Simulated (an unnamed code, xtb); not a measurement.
C2F2N+: 4 structures ranked

4 gas-phase structures of C2F2N+, found in a search over its isomers (lower ones may exist). Each was relaxed with GFN2-xTB; where two conformers were screened, the lower at r2SCAN-D4/def2-SVP is listed:

A. `[C+]#[N+][C-](F)F`, a singlet
B. `F[C+]=[N+]=[C-]F`, a singlet
C. a singlet given by its coordinates
D. `N#C[C+](F)F`, a singlet

C (Å):

```xyz
5

C     0.4752    0.0513    0.7495
C     0.9036   -0.0451   -0.5623
F     1.5330    0.3228   -1.5646
F     0.4108    0.5738    1.8716
N     0.0771   -0.9638   -0.0352
```

Close contacts (Å): C1–C2 1.38, C1–F4 1.24, C1–N5 1.34, C2–F3 1.24, C2–N5 1.34.

**Question.** Estimate their order in r2SCAN-D4/def2-SVP energy at these geometries, lowest first.

**Answer.** Calculated order at r2SCAN-D4/def2-SVP: D (0.0), A (23.9), C (52.9), B (201.9) kJ/mol.

Energies above the lowest of each column, in kJ/mol; the last columns are at B3LYP-D3(BJ)/def2-SVP geometries and were run for some of them only (a dash: not run or not comparable):

```csv
structure,GFN2-xTB,HF/STO-3G,r2SCAN-D4/def2-SVP,B3LYP-D3(BJ)/def2-SVP,CCSD(T)/def2-TZVPP
D,0.0,0.0,0.0,0.0,0.0
A,44.3,13.6,23.9,17.7,30.4
C,51.7,99.5,52.9,56.7,65.6
B,37.7,228.3,201.9,–,–
```

Every level run on D puts it lowest or level with the lowest. Frequencies (B3LYP-D3(BJ)/def2-SVP) were run for A, C, D alone.

Over these structures GFN2-xTB departs from r2SCAN-D4/def2-SVP by 64.0 kJ/mol on average once a common shift is removed. The r2SCAN-D4/def2-SVP energy: about 4.1 s on a shared host (unnamed code).

Hardware used for the timed run behind this: one thread of AMD EPYC (Zen 3). The machine was shared with other jobs.
